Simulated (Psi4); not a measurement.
**AlH3SO (SMILES [OH][AlH][SH]) at B2PLYP/cc-pVTZ (density fitting, density fitting for correlation, sweep point 3)**

What is the vertical electron affinity of AlH3SO at B2PLYP/cc-pVTZ (density fitting, density fitting for correlation, sweep point 3)? 

The calculation is run with Psi4 1.11.

## (1) The molecule

The species is AlH3SO (6 atoms), meant as a singlet with charge 0. SMILES: `[OH][AlH][SH]`. Geometry: relaxed at PBE0-D4/def2-TZVP. This is one conformer, not always the lowest.

Bond lengths: O1–Al2 1.690 Å, Al2–S3 2.186 Å, O1–H4 0.955 Å, Al2–H5 1.569 Å, S3–H6 1.344 Å. Angles: O1–Al2–S3 122.3°, O1–Al2–H5 118.4°, S3–Al2–H5 119.3°, Al2–O1–H4 126.2°, Al2–S3–H6 94.2°.

## (2) The energy at B2PLYP/cc-pVTZ (density fitting, density fitting for correlation, sweep point 3)

The input, calc.py:

```python
import psi4

psi4.set_memory('1600 MB')
psi4.set_num_threads(1)
psi4.core.set_output_file('alh3os.out', False)

geom = psi4.geometry("""
0 1
O     -2.09551730    -1.00363354    -1.67240762
Al     0.50474585     0.73850497    -1.04123909
S      2.32096163     0.72886737     2.66867123
H     -2.95628755    -2.08965915    -0.51721804
H      1.64160508     2.41204643    -3.20894393
H      0.66404976    -0.90706854     3.68364313
units au
symmetry c1
""")

options = {'puream': True, 'scf_type': 'df', 'dft_radial_points': 99, 'dft_spherical_points': 590, 'num_frozen_docc': 0}
psi4.set_options(options)

energy_value = psi4.energy('b2plyp/cc-pVTZ')
print('E =', round(energy_value, 9))
```

Command:

```sh
$ python calc.py
```

alh3os.out:

```text
[...]
  Running in c1 symmetry.
[...]
  Nuclear repulsion =  131.686377988683972
[...]
  Multiplicity = 1
[...]
  Nalpha       = 20
  Nbeta        = 20
[...]
    Number of basis functions: 140
[...]
   @DF-RKS iter   1:  -717.15463408969345   -5.59945e-01   5.18031e-03 DIIS/ADIIS
[...]
   @DF-RKS iter   8:  -717.34965425020550   -3.63755e-08   4.48851e-07 DIIS
[...]
    Orbital Energies [Eh]
    ---------------------
    Doubly Occupied:
       1A    -90.164925     2A    -57.081115     3A    -19.717165
       4A     -8.356953     5A     -6.203500     6A     -6.200610
       7A     -6.199113     8A     -4.463710     9A     -2.920847
      10A     -2.917206    11A     -2.915637    12A     -1.121263
      13A     -0.821357    14A     -0.592544    15A     -0.481175
      16A     -0.444388    17A     -0.409645    18A     -0.403811
      19A     -0.356689    20A     -0.322484
[...]
  @DF-RKS Final Energy:  -717.34965425020550
   => Energetics <=
    Nuclear Repulsion Energy =            131.6863779886839723
    One-Electron Energy =               -1255.4048074337888465
    Two-Electron Energy =                 432.2112038445220037
    DFT Exchange-Correlation Energy =     -25.8424286496225406
    Empirical Dispersion Energy =           0.0000000000000000
    VV10 Nonlocal Energy =                  0.0000000000000000
    Total Energy =                       -717.3496542502053899
[...]
 Multipole Moments:
 ------------------------------------------------------------------------------------
     Multipole            Electronic (a.u.)      Nuclear  (a.u.)        Total (a.u.)
 ------------------------------------------------------------------------------------
 L = 1.  Multiply by 2.5417464519 to convert [e a0] to [Debye]
 Dipole X            :          0.8522532           -1.2411211           -0.3888679
 Dipole Y            :          0.5833376           -0.9906190           -0.4072814
 Dipole Z            :          0.1773522            0.1271209            0.3044731
 Magnitude           :                                                    0.6401564
[...]
```

On the terminal:

```text
E = -717.548540454
```

Wall time 12 s (1 thread of Intel Xeon 6975P-C (Granite Rapids), shared host); peak memory 0.91 GiB.

## (3) The doublet anion at the same level

The input, job.py:

```python
import psi4

psi4.set_memory(1600000000)
psi4.set_num_threads(1)
psi4.core.set_output_file('run.log', False)

mol = psi4.geometry("""
-1 2
O     -2.09551730    -1.00363354    -1.67240762
Al     0.50474585     0.73850497    -1.04123909
S      2.32096163     0.72886737     2.66867123
H     -2.95628755    -2.08965915    -0.51721804
H      1.64160508     2.41204643    -3.20894393
H      0.66404976    -0.90706854     3.68364313
units bohr
symmetry c1
""")

options = {'basis': 'cc-pVTZ', 'reference': 'uks', 'puream': True, 'scf_type': 'df', 'dft_radial_points': 99, 'dft_spherical_points': 590, 'num_frozen_docc': 0, 'maxiter': 100}
psi4.set_options(options)

e_tot = psi4.energy('b2plyp')
print('E =', round(e_tot, 9))
```

Command:

```sh
$ python job.py
```

run.log:

```text
[...]
  Running in c1 symmetry.
[...]
  Nuclear repulsion =  131.686377988683972
[...]
  Multiplicity = 2
[...]
  Nalpha       = 21
  Nbeta        = 20
[...]
    Number of basis functions: 140
[...]
   @DF-UKS iter   1:  -717.04054543702125   -4.45856e-01   5.59299e-03 DIIS/ADIIS
[...]
   @DF-UKS iter   9:  -717.29981771415601   -1.65615e-07   7.51334e-07 DIIS
[...]
   @S^2 Observed:                7.572939687E-01
[...]
    Orbital Energies [Eh]
    ---------------------
    Alpha Occupied:
       1A    -89.970780     2A    -56.844420     3A    -19.515980
       4A     -8.163840     5A     -6.010858     6A     -6.007250
       7A     -6.006385     8A     -4.229637     9A     -2.687370
      10A     -2.684131    11A     -2.682302    12A     -0.927593
      13A     -0.633539    14A     -0.395561    15A     -0.292301
      16A     -0.252678    17A     -0.223982    18A     -0.203487
      19A     -0.159096    20A     -0.142086    21A      0.084888
    Alpha Virtual:
      22A      0.194410    23A      0.224914    24A      0.246613
      25A      0.281446    26A      0.305877    27A      0.352304
[...]
  @DF-UKS Final Energy:  -717.29981771415601
   => Energetics <=
    Nuclear Repulsion Energy =            131.6863779886839723
    One-Electron Energy =               -1263.5158899400453265
    Two-Electron Energy =                 440.4690839832210258
    DFT Exchange-Correlation Energy =     -25.9393897460156424
    Empirical Dispersion Energy =           0.0000000000000000
    VV10 Nonlocal Energy =                  0.0000000000000000
    Total Energy =                       -717.2998177141560063
[...]
 Multipole Moments:
 ------------------------------------------------------------------------------------
     Multipole            Electronic (a.u.)      Nuclear  (a.u.)        Total (a.u.)
 ------------------------------------------------------------------------------------
 L = 1.  Multiply by 2.5417464519 to convert [e a0] to [Debye]
 Dipole X            :          0.7147759           -1.2411211           -0.5263452
 Dipole Y            :          0.0430818           -0.9906190           -0.9475372
 Dipole Z            :          1.2842522            0.1271209            1.4113731
 Magnitude           :                                                    1.7795617
[...]
```

On the terminal:

```text
E = -717.5034825
```

It took 19 s on 1 thread of Intel Xeon 6975P-C (Granite Rapids), shared host; peak memory 0.92 GiB.

## (4) Results

Level: B2PLYP/cc-pVTZ (density fitting, density fitting for correlation, sweep point 3).

```
                                                               quantity          value
                                           singlet AlH3SO: total energy  -717.54854 Eh
                      singlet AlH3SO: HOMO energy (SCF part's orbitals)       -8.78 eV
                      singlet AlH3SO: LUMO energy (SCF part's orbitals)        0.46 eV
                    singlet AlH3SO: HOMO–LUMO gap (SCF part's orbitals)        9.24 eV
                                            doublet anion: total energy  -717.50348 Eh
doublet anion: HOMO energy (SCF part's orbitals) (highest over α and β)        2.31 eV
 doublet anion: LUMO energy (SCF part's orbitals) (lowest over α and β)        5.29 eV
                                                    doublet anion: ⟨S²⟩          0.757
                      vertical electron affinity (to the doublet anion)      -1.226 eV
```

**Reading.** The anion lies 1.23 eV (28 kcal/mol) above the neutral: the electron isn't bound at this level, and such a value depends on the basis. Without diffuse functions anions come out too high. The HOMO (doublet anion) lies at positive energy, 2.31 eV; only total energies tell whether the electron is bound.
